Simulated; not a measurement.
The cluster C₆. Total charge 0; singlet. Geometry PBE0-D4/def2-SVP.

Cartesian coordinates in Å:
```
C 1.012 -0.636 1.320
C -1.029 0.145 -0.035
C 0.277 0.329 -0.947
C 1.029 -0.145 0.035
C -0.277 -0.329 0.947
C -1.012 0.636 -1.320
```

The restricted singlet is unstable towards broken spin symmetry in Hartree–Fock (as tested in another run); at PBE-D4/def2-TZVP, r2SCAN-D4/def2-TZVP, r2SCANh-D4/def2-TZVP, PBE0-D4/def2-TZVP this wasn't settled. Another isomer (singlet) lies 1.69 eV lower at PBE0-D4/def2-TZVP; other spin states weren't run for this one.

Question: Estimate the orbital energies around the gap (eV) with PBE-D4/def2-TZVP, r2SCAN-D4/def2-TZVP, r2SCANh-D4/def2-TZVP, PBE0-D4/def2-TZVP.

Answer: 
```json
{"orbital": "HOMO−5", "PBE-D4/def2-TZVP": "-11.94", "r2SCAN-D4/def2-TZVP": "-12.34", "r2SCANh-D4/def2-TZVP": "-12.87", "PBE0-D4/def2-TZVP": "-13.49"}
{"orbital": "HOMO−4", "PBE-D4/def2-TZVP": "-11.82", "r2SCAN-D4/def2-TZVP": "-12.26", "r2SCANh-D4/def2-TZVP": "-12.85", "PBE0-D4/def2-TZVP": "-13.40"}
{"orbital": "HOMO−3", "PBE-D4/def2-TZVP": "-8.66", "r2SCAN-D4/def2-TZVP": "-9.02", "r2SCANh-D4/def2-TZVP": "-9.56", "PBE0-D4/def2-TZVP": "-10.13"}
{"orbital": "HOMO−2", "PBE-D4/def2-TZVP": "-8.62", "r2SCAN-D4/def2-TZVP": "-8.84", "r2SCANh-D4/def2-TZVP": "-9.25", "PBE0-D4/def2-TZVP": "-9.69"}
{"orbital": "HOMO−1", "PBE-D4/def2-TZVP": "-6.99", "r2SCAN-D4/def2-TZVP": "-7.20", "r2SCANh-D4/def2-TZVP": "-7.66", "PBE0-D4/def2-TZVP": "-8.21"}
{"orbital": "HOMO", "PBE-D4/def2-TZVP": "-6.44", "r2SCAN-D4/def2-TZVP": "-6.68", "r2SCANh-D4/def2-TZVP": "-7.10", "PBE0-D4/def2-TZVP": "-7.57"}
{"orbital": "LUMO", "PBE-D4/def2-TZVP": "-5.06", "r2SCAN-D4/def2-TZVP": "-5.04", "r2SCANh-D4/def2-TZVP": "-4.73", "PBE0-D4/def2-TZVP": "-4.27"}
{"orbital": "LUMO+1", "PBE-D4/def2-TZVP": "-3.09", "r2SCAN-D4/def2-TZVP": "-2.89", "r2SCANh-D4/def2-TZVP": "-2.53", "PBE0-D4/def2-TZVP": "-2.10"}
{"orbital": "LUMO+2", "PBE-D4/def2-TZVP": "-2.91", "r2SCAN-D4/def2-TZVP": "-2.62", "r2SCANh-D4/def2-TZVP": "-2.25", "PBE0-D4/def2-TZVP": "-1.88"}
{"orbital": "LUMO+3", "PBE-D4/def2-TZVP": "-0.94", "r2SCAN-D4/def2-TZVP": "-0.66", "r2SCANh-D4/def2-TZVP": "-0.32", "PBE0-D4/def2-TZVP": "0.05"}
{"orbital": "LUMO+4", "PBE-D4/def2-TZVP": "-0.90", "r2SCAN-D4/def2-TZVP": "-0.57", "r2SCANh-D4/def2-TZVP": "-0.10", "PBE0-D4/def2-TZVP": "0.38"}
{"orbital": "LUMO+5", "PBE-D4/def2-TZVP": "1.21", "r2SCAN-D4/def2-TZVP": "1.69", "r2SCANh-D4/def2-TZVP": "2.17", "PBE0-D4/def2-TZVP": "2.58"}
```

Wall time of the runs with 6 atoms in the input: PBE-D4/def2-TZVP single point, 2.7 s; PBE0-D4/def2-TZVP single point, 3 s; r2SCAN-D4/def2-TZVP single point, 4.5 s; r2SCANh-D4/def2-TZVP single point, 4.8 s. They ran on 2 threads of Arm Neoverse V1. Launch command: `dft run in.yaml --threads 2 --pin off --events-out ev --progress --plain --max-ram 4352MiB`. Each time covers all that its run computed. The hosts were shared, and the program was a development build.
